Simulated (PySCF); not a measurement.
These 3 structures share the formula C3H3F3. The calculation used PySCF, PBE0-D3(BJ)/def2-SVP geometry optimisation, gas phase. Energies are electronic, without zero-point or thermal terms, for one conformer each. No frequencies were run at this level. Point groups hold within 0.08 Å.

Question: Order them by energy at this level, lowest first, and give relative energies in kcal/mol.
A. `F[C@H]1CC1(F)F`
B. `[F:1]/[CH:2]=[CH:3]/[CH:4]([F:5])[F:6]` with C2–C3–C4–F5 -122°
C. `FC(F)(F)C=C`

Answer: C (0.0), B (14.4), A (24.1).

As drawn, the lowest has a C=C bond outside aromatic rings, which the highest lacks; the highest has a three-membered ring, which the lowest lacks.

```csv
SMILES,E (Eh),E rel (kcal/mol),dipole (D),point group,"A, B, C (MHz)"
C=CC(F)(F)F,-414.90804,0.0,2.23,near Cs,"5476, 2958, 2883"
F/C=C/C(F)F,-414.88506,14.4,1.35,C1,"8542, 1881, 1630"
F[C@H]1CC1(F)F,-414.86958,24.1,2.05,C1,"5858, 3058, 2646"
```

How do the relative energies change in single points at BLYP/pcSseg-2 (no added dispersion term) on the same geometries?

```json
{"SMILES": "C=CC(F)(F)F", "PBE0-D3(BJ)/def2-SVP (kcal/mol)": "0.0", "BLYP/pcSseg-2 (kcal/mol)": "0.0", "shift": "0.0"}
{"SMILES": "F/C=C/C(F)F", "PBE0-D3(BJ)/def2-SVP (kcal/mol)": "14.4", "BLYP/pcSseg-2 (kcal/mol)": "9.8", "shift": "-4.6"}
{"SMILES": "F[C@H]1CC1(F)F", "PBE0-D3(BJ)/def2-SVP (kcal/mol)": "24.1", "BLYP/pcSseg-2 (kcal/mol)": "28.8", "shift": "+4.7"}
```

Each column counts from its own lowest isomer. The order is unchanged; the largest shift is 4.7 kcal/mol.

Wall time of the runs with 9 atoms in the input: PBE0-D3(BJ)/def2-SVP geometry optimisation (3 runs), 24 to 29 s each; BLYP/pcSseg-2 NMR shielding (3 runs), 31 to 49 s each. They ran on one thread of Arm Neoverse V1 or Arm Neoverse V2 (where recorded). The times give a sense of scale, and aren't a controlled comparison. Some hosts were shared with other jobs.
